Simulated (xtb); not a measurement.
**C4H8OS− (SMILES CCOC[CH][S-]): GFN1-xTB**

Aim: the vertical doublet–quartet gap of C4H8OS− at GFN1-xTB, from 2 runs. 

The calculation is run with xtb 6.7.1.

3 further runs of the same task are left out: 3 set aside as unsound or not needed.

## 1. Starting point

C4H8OS−: 14 atoms, total charge -1, spin state doublet. SMILES: `CCOC[CH][S-]`. The shape is that of a GFN2-xTB optimisation. This is one conformer, not always the lowest.

Bond lengths: C1–C2 1.522 Å, C2–O3 1.401 Å, O3–C4 1.471 Å, C4–C5 1.466 Å, C5–S6 1.700 Å, C1–H7 1.087 Å, C1–H8 1.088 Å, C1–H9 1.088 Å, C2–H10 1.100 Å, C2–H11 1.106 Å, C4–H12 1.100 Å, C4–H13 1.102 Å, C5–H14 1.085 Å. Some angles: C1–C2–O3 109.5°, C2–O3–C4 112.2°, O3–C4–C5 116.0°, C4–C5–S6 122.2°, C1–C2–H10 110.3°, C1–C2–H11 110.0°, O3–C2–H10 109.6°, O3–C2–H11 110.0°, C2–C1–H7 109.8°, C2–C1–H8 110.1°.

## 2. Energy and gradient at GFN1-xTB

in.coord

```
$coord angs
     0.0273000    -2.1551700     0.2005300  C
     0.4390000    -0.6898700     0.2294300  C
     0.0316900    -0.0651700    -0.9570800  O
     0.0724300     1.4017200    -0.8552300  C
    -0.7703400     1.9961700     0.1869000  C
    -0.1270900     2.5920200     1.6431500  S
    -1.0545900    -2.2325000     0.1280100  H
     0.4664100    -2.6497200    -0.6638500  H
     0.3615700    -2.6553400     1.1074100  H
    -0.0204200    -0.1820400     1.0904700  H
     1.5366200    -0.6081500     0.3415500  H
     1.1216500     1.6917100    -0.6990000  H
    -0.2393500     1.6931400    -1.8708200  H
    -1.8448700     1.8632200     0.1185300  H
$end
```

Launch:

```
$ xtb in.coord -c -1 -u 1 --gfn 1 --grad --json | tee out.txt
```

Standard output:

```text
* xtb version 6.7.1
[...]
          :  # basis functions                  46          :
[...]
          :  # electrons                        37          :
[...]
          :  Hamiltonian                  GFN1-xTB          :
[...]
          :  net charge                         -1          :
          :  unpaired electrons                  1          :
[...]
   *** convergence criteria satisfied after 10 iterations ***
[...]
         ::                     SUMMARY                     ::
         :::::::::::::::::::::::::::::::::::::::::::::::::::::
         :: total energy             -21.298157744466 Eh    ::
         :: gradient norm              0.029791504279 Eh/a0 ::
         :: HOMO-LUMO gap              1.577352084795 eV    ::
         ::.................................................::
         :: SCC energy               -21.483476944799 Eh    ::
         :: -> electrostatic           0.176083239233 Eh    ::
         :: repulsion energy           0.190470446108 Eh    ::
         :: dispersion energy         -0.005151245776 Eh    ::
         :: halogen bond corr.         0.000000000000 Eh    ::
         :: add. restraining           0.000000000000 Eh    ::
         :: total charge              -1.000000000000 e     ::
         :::::::::::::::::::::::::::::::::::::::::::::::::::::
[...]
        19        1.0000           -0.0554988              -1.5102 (HOMO)
        20                          0.0024678               0.0672 (LUMO)
[...]
     #   Z sym  total        # sym  WBO       # sym  WBO       # sym  WBO
 ---------------------------------------------------------------------------
     1   6 C    3.995 --     2 C    1.006     9 H    0.991     8 H    0.988
                             7 H    0.987
     2   6 C    3.940 --     1 C    1.006     3 O    0.977    11 H    0.971
                            10 H    0.959
     3   8 O    1.965 --     2 C    0.977     4 C    0.837
     4   6 C    3.888 --     5 C    1.062    12 H    0.973    13 H    0.969
                             3 O    0.837
     5   6 C    3.619 --     6 S    1.484     4 C    1.062    14 H    0.982
     6  16 S    1.645 --     5 C    1.484
     7   1 H    1.015 --     1 C    0.987
     8   1 H    1.015 --     1 C    0.988
     9   1 H    1.010 --     1 C    0.991
    10   1 H    1.054 --     2 C    0.959
[...]
          | TOTAL ENERGY              -21.298157744466 Eh   |
          | GRADIENT NORM               0.029791504279 Eh/α |
          | HOMO-LUMO GAP               1.577352084795 eV   |
           -------------------------------------------------
[...]
```

Standard error:

```text
normal termination of xtb
```

It took 0.029 s on 1 thread of AMD EPYC 9R45 (Zen 5), shared host.

## 3. The quartet, same level

mol.xyz

```xyz
14
C4H8OS
C      0.027300    -2.155170     0.200530
C      0.439000    -0.689870     0.229430
O      0.031690    -0.065170    -0.957080
C      0.072430     1.401720    -0.855230
C     -0.770340     1.996170     0.186900
S     -0.127090     2.592020     1.643150
H     -1.054590    -2.232500     0.128010
H      0.466410    -2.649720    -0.663850
H      0.361570    -2.655340     1.107410
H     -0.020420    -0.182040     1.090470
H      1.536620    -0.608150     0.341550
H      1.121650     1.691710    -0.699000
H     -0.239350     1.693140    -1.870820
H     -1.844870     1.863220     0.118530
```

Launch:

```
$ xtb mol.xyz --gfn 1 --grad --chrg -1 --uhf 3 > mol.out
```

Standard output:

```text
* xtb version 6.7.1
[...]
          :  # basis functions                  46          :
[...]
          :  # electrons                        37          :
[...]
          :  Hamiltonian                  GFN1-xTB          :
[...]
          :  net charge                         -1          :
          :  unpaired electrons                  3          :
[...]
   *** convergence criteria satisfied after 22 iterations ***
[...]
         ::                     SUMMARY                     ::
         :::::::::::::::::::::::::::::::::::::::::::::::::::::
         :: total energy             -21.074057441373 Eh    ::
         :: gradient norm              0.064368833580 Eh/a0 ::
         :: HOMO-LUMO gap              0.033150642302 eV    ::
         ::.................................................::
         :: SCC energy               -21.259376641706 Eh    ::
         :: -> electrostatic           0.139652042311 Eh    ::
         :: repulsion energy           0.190470446108 Eh    ::
         :: dispersion energy         -0.005151245776 Eh    ::
         :: halogen bond corr.         0.000000000000 Eh    ::
         :: add. restraining           0.000000000000 Eh    ::
         :: total charge              -1.000000000000 e     ::
         :::::::::::::::::::::::::::::::::::::::::::::::::::::
[...]
        20        0.6550            0.0589554               1.6043 (HOMO)
        21        0.3450            0.0601737               1.6374 (LUMO)
[...]
     #   Z sym  total        # sym  WBO       # sym  WBO       # sym  WBO
 ---------------------------------------------------------------------------
     1   6 C    3.959 --     2 C    1.001     7 H    0.974     8 H    0.974
                             9 H    0.973
     2   6 C    3.920 --     1 C    1.001    11 H    0.970    10 H    0.962
                             3 O    0.955
     3   8 O    1.996 --     2 C    0.955     4 C    0.881
     4   6 C    3.904 --     5 C    1.016    12 H    0.964    13 H    0.959
                             3 O    0.881
     5   6 C    3.431 --     6 S    1.394     4 C    1.016    14 H    0.940
     6  16 S    1.667 --     5 C    1.394
     7   1 H    1.083 --     1 C    0.974
     8   1 H    1.076 --     1 C    0.974
     9   1 H    1.069 --     1 C    0.973
    10   1 H    1.045 --     2 C    0.962
[...]
          | TOTAL ENERGY              -21.074057441373 Eh   |
          | GRADIENT NORM               0.064368833580 Eh/α |
          | HOMO-LUMO GAP               0.033150642302 eV   |
           -------------------------------------------------
[...]
```

Standard error:

```text
normal termination of xtb
```

Run time: 0.029 s. Hardware: 1 thread of AMD EPYC 9R45 (Zen 5), shared host.

## 4. Summary of results

At GFN1-xTB:

```
                                        quantity          value
                           doublet: total energy   -21.29816 Eh
            doublet: HOMO energy (partly filled)       -1.51 eV
                            doublet: LUMO energy        0.07 eV
                      doublet: dispersion energy  -13.52 kJ/mol
               doublet: largest force on an atom     0.986 eV/Å
                           quartet: total energy   -21.07406 Eh
            quartet: HOMO energy (partly filled)        1.60 eV
                            quartet: LUMO energy        1.64 eV
                      quartet: dispersion energy  -13.52 kJ/mol
               quartet: largest force on an atom     2.183 eV/Å
vertical energy of the quartet above the doublet       6.098 eV
```

What this shows: The method runs without spin polarisation, so open shells lack the exchange term that lowers high spin: such gaps come out too high and can have the wrong sign. The largest force (doublet) is 0.99 eV/Å: the shape isn't a stationary point for this species at this level. At this shape the quartet lies 6.10 eV (141 kcal/mol) above the doublet. For an anion a state so high probably lies above electron detachment. Mulliken charges (doublet) run from -0.53 on S6 to +0.21 on C2. The HOMO (quartet) lies at positive energy, 1.60 eV: the electron is unbound at this level or held by a compact basis; values depend on the basis.
